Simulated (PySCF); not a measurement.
C₄H₄F (charge +1).
Numbering: `[CH3:1][c:2]1[cH+:3][c:4]1[F:5]` (hydrogens: H6, H7, H8 on C1; H9 on C3)

Structure used (PBE0-D3(BJ)/def2-SVP), in Å, numbered top down from 1:
```xyz
9
C4H4F angstrom
C     -1.2452   -0.5086   -0.0047
C      0.1000    0.0451   -0.0036
C      0.9284    1.1587    0.0467
C      1.4668   -0.0799   -0.0455
F      2.4910   -0.8078   -0.1182
H     -2.0115    0.2736    0.0466
H     -1.3788   -1.1222   -0.9118
H     -1.3448   -1.1995    0.8502
H      1.0112    2.2472    0.1141
```

Theory: PBE0-D3(BJ)/def2-SVP geometry optimisation, gas phase in PySCF.

Take the most abundant isotopes and a rigid rotor. 

Give the principal moments of inertia and the rotational constants in cm⁻¹.

Ia = 39.82, Ib = 135.64, Ic = 172.33 u·Å²; 505379 MHz·u·Å²/I gives 12691, 3726 and 2933 MHz, that is A = 0.42332, B = 0.12428, C = 0.09782 cm⁻¹.

What kind of rotor is it?

An asymmetric top. Ray's parameter κ = (2B − A − C)/(A − C) = -0.837; −1 is the prolate and +1 the oblate limit.

What does the inertial defect say?

Not planar: Δ = Ic − Ia − Ib = -3.14 u·Å². For a rigid frame Δ = −2 Σ m c², so Σ m c² = 1.57 u·Å² lies off the ab plane, practically all of it from hydrogen. The atom farthest from that plane is 0.89 Å away.

Which lines would a microwave search look for?

The dipole components (about the centre of mass, as the species is charged) are |μa| = 2.63 D, |μb| = 1.71 D, |μc| = 0.00 D; the mirror of this Cs structure is the ab plane, so μc vanishes by symmetry (the 0.01 D computed is a residue) and there are no c-type lines. Intensities carry the squares of the components, which stand as 1.00 : 0.42 (a : b). Some lines, for components of 0.1 D or more:

```
type  branch         J(Ka,Kc)    MHz  lower level (cm⁻¹)
   a       Q  1(1,0) ← 1(1,1)    793               0.521
   a       Q  2(1,1) ← 2(1,2)   2380               0.939
   b       R  2(0,2) ← 1(1,1)   4302               0.521
   a       R  1(0,1) ← 0(0,0)   6659               0.000
   b       Q  1(1,0) ← 1(0,1)   9758               0.222
   b       Q  2(1,1) ← 2(0,2)  10602               0.665
   a       R  2(1,2) ← 1(1,1)  12524               0.521
   a       R  2(0,2) ← 1(0,1)  13267               0.222
   a       R  2(1,1) ← 1(1,0)  14110               0.548
   b       R  1(1,1) ← 0(0,0)  15623               0.000
   b       R  2(1,2) ← 1(0,1)  21489               0.222
   b       Q  2(2,0) ← 2(1,1)  26945               1.018
   b       Q  2(2,1) ← 2(1,2)  29274               0.939
   b       R  2(2,1) ← 1(1,0)  41005               0.548
   b       R  2(2,0) ← 1(1,1)  41849               0.521
```

Estimate the classical rotational partition function at 50 K, 298.15 K and 500 K.

Point group Cs, symmetry number σ = 1; q = (√π/σ)·√((kT/h)³/(ABC)), k/h = 20836.6 MHz/K: 5060 at 50 K, 73700 at 298.15 K, 160000 at 500 K.

No PBE0-D3(BJ)/def2-SVP frequencies stand behind this structure, so it isn't proved a minimum. Zero-point vibration and centrifugal distortion are left out. A rigid rotor knows nothing of internal rotation, which can split or shift real lines.

Time and hardware: the PBE0-D3(BJ)/def2-SVP geometry optimisation behind this (9 atoms in its input) needed 13 s of wall time on one thread (processor not recorded).
